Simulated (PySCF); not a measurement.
H2O, triplet, at the geometry of the source list (a higher spin typed on purpose: for a closed-shell molecule this is an excited state). Base run: DF-R2SCAN/def2-SVP run with PySCF.

Input for PySCF:
```python
from pyscf import gto, scf, dft

mol = gto.M(
    atom='''
O     0.00700000    0.37900000   -0.00000000
H    -0.77590000   -0.17530000   -0.00000000
H     0.76890000   -0.20370000    0.00000000
''',
    basis='def2-svp',
    spin=2,
    verbose=4,
)

mf = dft.UKS(mol)
mf.xc = 'r2scan'
mf = mf.density_fit(auxbasis='def2-universal-jkfit')
mf.kernel()
```

The base run was repeated with changes; each row names its change, and settings that it needs were set with it.

| change | basis functions | E (Eh) | HOMO (eV) | dipole (D) |
|---|---|---|---|---|
| base | 24 | -76.04471 | -1.70 | 0.67 |
| basis = pcseg-0 | 13 | -75.86010 | -1.61 | 0.38 |
| basis = 3-21G | 13 | -75.64871 | -0.32 | 0.08 |
| basis = 6-31G | 13 | -76.06743 | -1.33 | 0.14 |
| basis = 6-311+G(2d,p) | 39 | -76.14379 | -2.19 | 0.61 |
| basis = aug-cc-pVDZ | 41 | -76.14458 | -3.14 | 1.16 |
| basis = aug-pcseg-1 | 41 | -76.11744 | -3.16 | 1.27 |
| basis = def2-TZVP | 43 | -76.15448 | -2.38 | 0.74 |
| basis = cc-pVTZ | 58 | -76.15017 | -2.23 | 0.55 |
| basis = aug-cc-pVTZ | 92 | -76.16673 | -3.14 | 1.27 |
| basis = cc-pVQZ | 115 | -76.16215 | -2.53 | 0.65 |
| basis = def2-QZVP | 117 | -76.16624 | -2.66 | 0.77 |
| basis = def2-QZVPP | 117 | -76.16624 | -2.66 | 0.77 |

Totals compare only among sets that treat the same electrons; sets with core potentials leave the core out.

Open shells are given as the SCF converged; they aren't shown to be the lowest states, and a large step between rows can be another state.
